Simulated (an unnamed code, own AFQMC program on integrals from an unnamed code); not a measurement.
Breaking Si3–H5 in CH₂ClNSi, singlet

```tsv
atom	x (Å)	y (Å)	z (Å)
N	0.7192	-2.1966	0.8753
C	0.4158	-1.1527	0.4719
Si	-0.0510	0.5257	-0.1676
Cl	-1.9058	0.3863	-1.0350
H	0.9587	0.9201	-1.1790
H	-0.0949	1.4532	0.9881
```

Products: CHClNSi (doublet; N–C–SiH–Cl) and H (doublet), each relaxed with PBE0/def2-SVP like the molecule; electronic energies without zero-point terms. Determinants: RHF, UHF and UHF in that order.

Basis def2-TZVP. Only valence electrons are correlated. The unnamed code and our own AFQMC program on the same integrals; the CISD trial comes from CCSD amplitudes, and released means the phaseless constraint is let go. Error bars are statistical, one sigma. The errors of all members are added in quadrature.

No full CI on the walks' own integrals is used here. The released AFQMC energy serves as the reference, which it does only where one determinant dominates, the energy is flat over the last release times and near the phaseless one (40 meV or 2 meV an electron, half that with transition metals). On small molecules, where full CI could be run and the noise was under 10 meV, such values lay within 10 meV of it in 19 cases of 20, a flattering rate, since the rule was set on those same cases; what remains of the bias isn't in the error bar. Each member takes its own surest rung, up to full CI.

The best estimate is CCSD(T) at the basis-set limit (CBS: def2-TZVPP and def2-QZVPP, with their diffuse functions for anions and beside diffuse sets, CCSD(T) itself extrapolated) plus the step from CCSD(T) to AFQMC with the constraint released in def2-TZVP. Rows without CBS are in def2-TZVP; B2PLYP and the wave-function rows carry a basis error of their own. Core correlation and relativity beyond core potentials are missing, and ± holds the sampling alone.

Cautions: CH₂ClNSi (singlet): the released value is read at 1.00 1/Eh with a noise of 13 meV, more than in the cases checked (meV from the phaseless value at times in 1/Eh: -17 ± 11 at 0.24, -10 ± 11 at 0.50, -26 ± 13 at 1.00); CHClNSi (doublet): unrestricted determinant slightly spin contaminated (⟨S²⟩ 0.82 against 0.75), the released value is read at 1.00 1/Eh with a noise of 13 meV, more than in the cases checked (meV from the phaseless value at times in 1/Eh: -21 ± 9 at 0.24, -25 ± 10 at 0.50, -11 ± 13 at 1.00).

Best estimate: 4.218 ± 0.019 eV.

| level | bond energy (eV) | error against the best estimate (eV) |
| --- | --- | --- |
| HF | 3.337 | -0.882 ± 0.019 |
| MP2 | 4.139 | -0.079 ± 0.019 |
| CCSD | 4.090 | -0.128 ± 0.019 |
| CCSD(T) | 4.087 | -0.131 ± 0.019 |
| ph-AFQMC/CISD | 4.068 ± 0.012 | -0.150 ± 0.022 |
| released AFQMC | 4.083 ± 0.019 | -0.135 |
| HF/CBS | 3.343 | -0.876 ± 0.019 |
| MP2/CBS | 4.307 | 0.089 ± 0.019 |
| CCSD(T)/CBS | 4.222 | 0.004 ± 0.019 |
| PBE | 3.862 | -0.356 ± 0.019 |
| r2SCAN | 3.937 | -0.281 ± 0.019 |
| PBE0 | 3.944 | -0.275 ± 0.019 |
| B3LYP | 4.066 | -0.153 ± 0.019 |
| wB97M-V | 4.196 | -0.022 ± 0.019 |
| B2PLYP | 4.075 | -0.144 ± 0.019 |

Correlation beyond CCSD(T) changes it by less than twice the noise. Going to the basis-set limit adds 0.135 eV at CCSD(T). The perturbative (T) step is worth −0.003 eV. The functionals spread over 0.334 eV; wB97M-V comes nearest and PBE is 0.356 eV too low.

Best estimates are given only where the step beyond CCSD(T) is under 0.3 eV and no member's determinant is very poor (T1 over 0.05, or 0.07 for open shells, ⟨S²⟩ too high by 0.3, two states mixed), so the hardest cases are missing from such tables.

The functionals ran in a triple-zeta set and keep a basis error of their own, a few kJ/mol for each bond in atomization energies and more for double hybrids, so close places among them and the extrapolated levels can swap.

Each member of a difference takes its own highest rung, so a best estimate needn't equal the limit plus the step of one row. Released energies are given only where the last usable release times agree within the noise; a slower fall can still hide under it.

Timing (inputs of 5 to 6 atoms), wall time on one thread of AMD EPYC 7R13 (Zen 3): PBE/def2-TZVP in the unnamed code (2 runs), 4.5 to 4.8 s each on one thread; B3LYP/def2-TZVP in the unnamed code (2 runs), 6 to 6.5 s each on one thread; B2PLYP/def2-TZVP in the unnamed code (2 runs), 9.5 s each on one thread; r2SCAN/def2-TZVP in the unnamed code (2 runs), 9 to 10 s each on one thread; CCSD(T)/def2-TZVP in the unnamed code (2 runs), 4.2 to 54 s each on one NVIDIA H100 GPU, with one thread. The times give a sense of scale, and aren't a controlled comparison. The hosts and some GPUs were shared, and the unnamed code was a development build.
